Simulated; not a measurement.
Compare A (`C=C1CC(=O)O1`) with its isomer B (`C#CCC(=O)O`).

Program: an electronic-structure code. Geometries: PBE0-D4/def2-TZVP. ΔE: electronic, gas phase. CCSD(T)/CBS is the MP2 limit (def2-TZVPP, def2-QZVPP) plus CCSD(T) − MP2 in def2-TZVPP, frozen cores. DFT in def2-TZVPP. B3LYP here is the variant with VWN-RPA as its local correlation; programs differ in this. One conformer a species, not always the lowest.

**Question.** Which is lower in electronic energy at CCSD(T)/CBS, and by how much? (Best estimate.)

**Answer.** Computed: A, by 26.0 kJ/mol.

**Question.** Give E(B) − E(A) in kJ/mol with CCSD(T)/def2-SVP, B3LYP, r2SCAN-D4, CCSD(T)/def2-TZVPP, CCSD/def2-TZVPP, LDA (SPW92), MP2/def2-TZVPP. (Estimate.)

**Answer.** The program gave: CCSD(T)/def2-SVP 29.9, B3LYP 33.5, r2SCAN-D4 49.2, CCSD(T)/def2-TZVPP 30.4, CCSD/def2-TZVPP 27.1, LDA (SPW92) 70.1, MP2/def2-TZVPP 22.9. None reverses the order clearly.

**Question.** Does the order hold for the free energy at 298.15 K (harmonic terms from PBE0-D4)? (Estimate.)

**Answer.** The calculation gave: Yes: G(B) − G(A) = +17.8 kJ/mol, for one conformer each. Modes under 60 cm⁻¹, often nearly free rotors, make the harmonic entropy too high.

Largest T1 diagnostic: 0.015.

In def2-TZVPP, CCSD(T) changes the Hartree–Fock value by +15.9 kJ/mol (the triples alone add +3.4 kJ/mol) and MP2 changes it by +8.4 kJ/mol. At CCSD(T), def2-SVP lies +3.8 kJ/mol from the extrapolated value and def2-TZVPP +4.4 kJ/mol.

Wall times of runs on species here (10 atoms): PBE0-D4/def2-TZVPP single point (2 runs), 2.2 to 2.5 s each; CCSD(T)/def2-SVP single point (2 runs), 5.5 to 6.5 s each; PBE0-D4/def2-TZVP relaxation (2 runs), 21 to 25 s each; CCSD(T)/def2-TZVPP single point (2 runs), 2.4 to 2.9 min each. They ran on 4 threads of Arm Neoverse V1 (where recorded). Some hosts were shared with other jobs. The program was a development build.
